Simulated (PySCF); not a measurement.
Geometries of 7 isomers of C4H8S, from PBE0-D3(BJ)/def2-SVP geometry optimisation, gas phase in PySCF. One conformer each, no zero-point energy, no frequencies.

Problem. Which is lowest in electronic energy at this level?
A.
```xyz
13
angstrom
C      1.541   -0.340   -0.227
C      0.601    0.572    0.562
C     -0.754    0.711   -0.080
C     -1.603   -0.522   -0.108
S     -1.248    2.115   -0.739
H      2.528   -0.382    0.258
H      1.161   -1.370   -0.297
H      1.683    0.043   -1.249
H      1.043    1.573    0.661
H      0.464    0.162    1.579
H     -1.163   -1.260   -0.801
H     -1.629   -1.004    0.884
H     -2.622   -0.296   -0.443
```
B.
```xyz
13
angstrom
C      2.191   -0.310   -0.168
S      0.751   -1.198    0.463
C     -0.450    0.116    0.453
C     -1.868   -0.251    0.126
C     -1.067    0.561   -0.844
H      1.995    0.105   -1.168
H      2.496    0.498    0.513
H      3.012   -1.037   -0.239
H     -0.302    0.879    1.225
H     -2.660    0.241    0.697
H     -2.073   -1.294   -0.128
H     -1.303    1.623   -0.958
H     -0.723    0.066   -1.756
```
C.
```xyz
13
angstrom
C      2.417    0.289    0.501
C      1.223   -0.595    0.360
C     -0.013   -0.155    0.098
S     -1.418   -1.193   -0.069
C     -2.695    0.036   -0.407
H      2.883    0.181    1.496
H      2.155    1.349    0.364
H      3.196    0.034   -0.238
H      1.387   -1.674    0.481
H     -0.205    0.918   -0.027
H     -2.810    0.738    0.431
H     -2.486    0.589   -1.335
H     -3.636   -0.517   -0.533
```
D.
```xyz
13
angstrom
C      0.556   -0.848   -0.237
C     -0.864   -0.538    0.219
C     -1.153    0.893   -0.215
S      0.407    1.826    0.023
C      1.421    0.314    0.231
H      0.923   -1.808    0.160
H      0.585   -0.913   -1.338
H     -1.602   -1.240   -0.200
H     -0.924   -0.611    1.318
H     -1.445    0.939   -1.276
H     -1.949    1.365    0.379
H      1.697    0.205    1.292
H      2.346    0.417   -0.354
```
E.
```xyz
13
angstrom
C      1.855    0.477    0.459
C      0.660   -0.395    0.193
S      0.359   -0.953   -1.514
C     -0.571    0.160   -0.413
C     -1.932   -0.272    0.056
H      1.757    0.977    1.437
H      1.956    1.245   -0.321
H      2.782   -0.115    0.474
H      0.495   -1.190    0.933
H     -0.503    1.212   -0.719
H     -1.926   -1.334    0.342
H     -2.685   -0.137   -0.734
H     -2.247    0.326    0.928
```
F.
```xyz
13
angstrom
C      2.956    0.387   -0.323
C      1.709   -0.091   -0.253
S      0.261    0.854   -0.526
C     -1.021   -0.412   -0.278
C     -2.391    0.207   -0.473
H      3.166    1.433   -0.565
H      3.807   -0.271   -0.138
H      1.532   -1.145   -0.008
H     -0.919   -0.825    0.738
H     -0.855   -1.229   -0.998
H     -2.565    1.023    0.244
H     -3.177   -0.550   -0.324
H     -2.503    0.617   -1.488
```
G.
```xyz
13
angstrom
C      1.437   -0.088   -0.163
C     -0.072   -0.061   -0.189
C     -0.694    1.255    0.214
C     -0.796   -1.308    0.152
S     -0.856   -0.906   -1.614
H      1.804    0.130    0.855
H      1.822   -1.069   -0.474
H      1.853    0.673   -0.840
H     -1.790    1.206    0.164
H     -0.357    2.065   -0.450
H     -0.397    1.517    1.244
H     -0.207   -2.193    0.415
H     -1.748   -1.223    0.688
```

Solution. D. That is `C1CCSC1` (tetrahydrothiophene), 10.2 kcal/mol below the next.

| SMILES | atoms numbered as above | E (Eh) | relative (kcal/mol) | relative (kJ/mol) | dipole (D) |
| --- | --- | --- | --- | --- | --- |
| C1CCSC1 | [CH2:1]1[CH2:2][CH2:3][S:4][CH2:5]1 | -554.87845 | 0.0 | 0.0 | 2.03 |
| C[C@@H]1S[C@H]1C | [CH3:1][C@@H:2]1[S:3][C@H:4]1[CH3:5] | -554.86213 | 10.2 | 42.8 | 2.08 |
| CC1(C)CS1 | [CH3:1][C:2]1([CH3:3])[CH2:4][S:5]1 | -554.86142 | 10.7 | 44.7 | 2.05 |
| CCC(C)=S | [CH3:1][CH2:2][C:3]([CH3:4])=[S:5] | -554.85664 | 13.7 | 57.2 | 2.81 |
| C/C=C/SC | [CH3:1]/[CH:2]=[CH:3]/[S:4][CH3:5] | -554.84364 | 21.8 | 91.4 | 1.45 |
| C=CSCC | [CH2:1]=[CH:2][S:3][CH2:4][CH3:5] | -554.84010 | 24.1 | 100.7 | 1.73 |
| CSC1CC1 | [CH3:1][S:2][CH:3]1[CH2:4][CH2:5]1 | -554.83851 | 25.1 | 104.8 | 1.52 |

As drawn, the highest has a three-membered ring, which the lowest lacks.

Timing: 6 timed runs behind this (PBE0-D3(BJ)/def2-SVP geometry optimisation; inputs of 13 atoms) took 16 to 36 s of wall time each (median 24 s), on one thread of Arm Neoverse V1 (where recorded). Some hosts were shared with other jobs, which can slow a run.
